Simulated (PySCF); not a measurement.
**One shape, several levels: C5H12S (ethyl propyl sulfide)**

Wanted: a comparison of 3 runs (BHLYP/6-31G*, wB97X/6-31G*, CCSD(T)/6-31G*) of C5H12S (ethyl propyl sulfide). 

The calculation is run with PySCF 2.14.0.

## Step 1: The structure to begin with

The species is C5H12S (18 atoms), meant as a singlet with charge 0. As SMILES, `CCCSCC`. Geometry: relaxed at PBE0-D4/def2-TZVP. This is one conformer, not always the lowest.

Some bond lengths: C1–C2 1.520 Å, C2–C3 1.518 Å, C3–S4 1.804 Å, S4–C5 1.807 Å, C5–C6 1.515 Å, C1–H7 1.094 Å, C1–H8 1.094 Å, C1–H9 1.092 Å, C2–H10 1.094 Å, C2–H11 1.095 Å, C3–H12 1.094 Å, C3–H13 1.094 Å, C5–H14 1.093 Å, C5–H15 1.093 Å, C6–H16 1.092 Å, C6–H17 1.094 Å. Some angles: C1–C2–C3 112.0°, C2–C3–S4 115.3°, C3–S4–C5 102.3°, S4–C5–C6 114.8°, C1–C2–H10 110.4°, C1–C2–H11 109.4°, C3–C2–H10 108.9°, C3–C2–H11 109.6°, C2–C1–H7 111.2°, C2–C1–H8 111.3°.

## Step 2: The energy at BHLYP/6-31G(d) (spherical functions) (run 1)

job.py

```python
# ethyl propyl sulfide
from pyscf import gto, dft

mol = gto.Mole()
mol.atom = '''
C   -1.575510   2.116410   0.233450
C   -0.687390   1.004330   0.767600
C    0.649770   0.951970   0.051550
S    1.814130  -0.273770   0.681490
C    0.959770  -1.827620   0.335860
C    0.707040  -2.101940  -1.132620
H   -1.102920   3.094320   0.360370
H   -1.778450   1.984340  -0.833020
H   -2.535900   2.141530   0.752960
H   -0.510770   1.138030   1.838860
H   -1.201400   0.044240   0.657520
H    0.510000   0.809470  -1.024130
H    1.179120   1.902090   0.171290
H    0.031810  -1.870450   0.911410
H    1.624410  -2.585230   0.758970
H    0.021950  -1.369990  -1.565910
H    0.255780  -3.089450  -1.264940
H    1.638550  -2.068290  -1.700710
'''
mol.charge = 0
mol.verbose = 3
mol.basis = '6-31g*'
mol.max_memory = 1860
mol.spin = 0
mol.build()

mf = dft.RKS(mol)
mf.xc = 'bhandhlyp'
mf.conv_tol = 1e-10
mf.grids.level = 5
mf.kernel()
if not mf.converged:
    mf = mf.newton().run(mf.mo_coeff, mf.mo_occ)

e_tot = mf.e_tot
print('E = %.10f Eh' % e_tot)
```

Run with:

```console
$ OMP_NUM_THREADS=1 python job.py
```

What it wrote:

```text
converged SCF energy = -595.793843877679
E = -595.7938438777 Eh
```

Run time: 41 s. Hardware: 1 thread of Intel Xeon at 2.70GHz, shared host; peak memory 0.63 GiB.

## Step 3: The energy at wB97X/6-31G(d) (spherical functions) (run 2)

mol.xyz

```xyz
18

C     -1.575510     2.116410     0.233450
C     -0.687390     1.004330     0.767600
C      0.649770     0.951970     0.051550
S      1.814130    -0.273770     0.681490
C      0.959770    -1.827620     0.335860
C      0.707040    -2.101940    -1.132620
H     -1.102920     3.094320     0.360370
H     -1.778450     1.984340    -0.833020
H     -2.535900     2.141530     0.752960
H     -0.510770     1.138030     1.838860
H     -1.201400     0.044240     0.657520
H      0.510000     0.809470    -1.024130
H      1.179120     1.902090     0.171290
H      0.031810    -1.870450     0.911410
H      1.624410    -2.585230     0.758970
H      0.021950    -1.369990    -1.565910
H      0.255780    -3.089450    -1.264940
H      1.638550    -2.068290    -1.700710
```

job.py

```python
from pyscf import gto, dft

molecule = gto.M(
    atom='mol.xyz',
    max_memory=1860,
    basis='6-31g*',
    spin=0,
    verbose=4,
)

mf = dft.RKS(molecule, xc='wb97x')
mf.grids.level = 5
mf.conv_tol = 1e-10
mf.kernel()
if not mf.converged:
    mf = mf.newton().run(mf.mo_coeff, mf.mo_occ)

e_tot = mf.e_tot
print('E = %.10f Eh' % e_tot)
```

Run with:

```console
$ OMP_NUM_THREADS=1 python job.py
```

What it wrote:

```text
PySCF version 2.14.0

[... 87 lines left out ...]
converged SCF energy = -595.877223269099
E = -595.8772232691 Eh
```

Wall time 83 s (1 thread of Intel Xeon at 2.70GHz, shared host); peak memory 0.63 GiB.

## Step 4: The energy at CCSD(T)/6-31G(d) (spherical functions) (run 3)

input.py

```python
from pyscf import gto, scf, cc

molecule = gto.Mole()
molecule.atom = [
    ('C', (-1.575510, 2.116410, 0.233450)),
    ('C', (-0.687390, 1.004330, 0.767600)),
    ('C', (0.649770, 0.951970, 0.051550)),
    ('S', (1.814130, -0.273770, 0.681490)),
    ('C', (0.959770, -1.827620, 0.335860)),
    ('C', (0.707040, -2.101940, -1.132620)),
    ('H', (-1.102920, 3.094320, 0.360370)),
    ('H', (-1.778450, 1.984340, -0.833020)),
    ('H', (-2.535900, 2.141530, 0.752960)),
    ('H', (-0.510770, 1.138030, 1.838860)),
    ('H', (-1.201400, 0.044240, 0.657520)),
    ('H', (0.510000, 0.809470, -1.024130)),
    ('H', (1.179120, 1.902090, 0.171290)),
    ('H', (0.031810, -1.870450, 0.911410)),
    ('H', (1.624410, -2.585230, 0.758970)),
    ('H', (0.021950, -1.369990, -1.565910)),
    ('H', (0.255780, -3.089450, -1.264940)),
    ('H', (1.638550, -2.068290, -1.700710)),
]
molecule.verbose = 3
molecule.basis = '6-31g*'
molecule.max_memory = 1860
molecule.build()

mf = scf.RHF(molecule)
mf.conv_tol = 1e-10
mf.kernel()
if not mf.converged:
    mf = mf.newton().run(mf.mo_coeff, mf.mo_occ)

mycc = cc.CCSD(mf, frozen=10)
mycc.kernel()
e_t = mycc.ccsd_t()
etot = mycc.e_tot + e_t
print(f'total energy: {etot:.8f} hartree')
```

Run with:

```console
$ OMP_NUM_THREADS=1 python input.py
```

What it wrote:

```text
converged SCF energy = -593.835357737776
E(CCSD) = -594.6899291700774  E_corr = -0.8545714323015965
CCSD(T) correction = -0.0250572668761564
total energy: -594.71498644 hartree
```

It took 1.8 min on 1 thread of Intel Xeon at 2.70GHz, shared host; peak memory 1 GiB.

## Step 5: Overview of the runs

| run | level | integration grid | frozen core orbitals | energy (Eh) | dipole moment (D) of the reference | HOMO energy (eV) | LUMO energy (eV) | wall time |
| --- | --- | --- | --- | --- | --- | --- | --- | --- |
| 1 | BHLYP/6-31G* (spherical functions) | 5 | – | -595.793844 | 1.82 | -7.18 | 2.83 | 41 s |
| 2 | wB97X/6-31G* (spherical functions) | 5 | – | -595.877223 | 1.85 | -8.47 | 3.94 | 83 s |
| 3 | CCSD(T)/6-31G* (spherical functions) | – | 10 | -594.714986 | 1.87 | -8.97 | 5.50 | 1.8 min |

## Step 6: Outcome

| quantity | value |
| --- | --- |
| run 3: total energy | -594.71499 Eh |
| run 3: dipole moment (Hartree–Fock density) | 1.87 D |
| run 3: HOMO energy (Hartree–Fock orbitals) | -8.97 eV |
| run 3: LUMO energy (Hartree–Fock orbitals) | 5.50 eV |
| run 3: HOMO–LUMO gap (Hartree–Fock orbitals) | 14.48 eV |
| run 3: correlation energy (10 core orbitals frozen) | -879.6 mEh |
| run 3: (T) correction | -25.06 mEh |
| run 3: T1 diagnostic | 0.008 |

What this shows: Totals of different functionals can't be ranked against each other. All runs together took 3.9 min, the longest 1.8 min.
